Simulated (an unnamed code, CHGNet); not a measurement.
For N (P6₃/mmc, No. 194, 4 atoms in the cell, as two N₂ molecules lying along c; start mp-672233; another form than the element's usual one), the machine-learned potential CHGNet-r²SCAN (trained on r²SCAN data) gives:

| Item | Result |
|---|---|
| lattice constant a | 3.580 Å |
| lattice parameter c | 8.474 Å |

**Question.** What does PBEsol in the unnamed code (PAW) give for the same quantities?

**Answer.** 
- lattice constant a: 4.851 Å (increases by 36 %)
- lattice parameter c: 6.709 Å (decreases by 21 %)

Changes are worked out from the printed values.

Unless a cell is named, each level is at its own relaxed cell (CHGNet-r²SCAN 23.52, PBEsol 34.18 Å³/atom).

Caveats: this molecular crystal is held together mainly by dispersion, and PBEsol was run without a dispersion correction, so its cell can be far too large; the cell has another shape than the first-principles one, perhaps another minimum in the same group (CHGNet-r²SCAN); the relaxation could not lower the start's symmetry, so the cell can be a saddle point above a distorted one (CHGNet-r²SCAN, PBEsol). The unnamed code's density-functional and Hartree–Fock values are scalar-relativistic unless marked +SOC, with PAW data made under PBE.

A start named mp-… is a Materials Project structure, which need not be a measured phase.

The unnamed code is a quantum-chemistry and plane-wave program.
